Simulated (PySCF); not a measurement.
HLi, charge +1, doublet, at the geometry of the source list (a state made from the parent by changing its charge; the spin is typed, not shown lowest).

Here is a job for PySCF.
```python
from pyscf import gto, scf, dft

mol = gto.Mole()
mol.atom = '''
    Li    0.000000    0.000000    0.820000
    H     0.000000    0.000000   -0.820000
'''
mol.basis = 'def2-svp'
mol.charge = 1
mol.spin = 1
mol.verbose = 5
mol.build()

mf = dft.UKS(mol)
mf.xc = 'lc_wpbe'
mf.kernel()
```

Estimate the total energy that LC-WPBE/def2-SVP in PySCF returns for this input.

-7.7612 Eh

Predict the HOMO energy from LC-WPBE/def2-SVP.

-20.62 eV

These values belong to the state on which the SCF converged, which isn't shown to be the lowest.
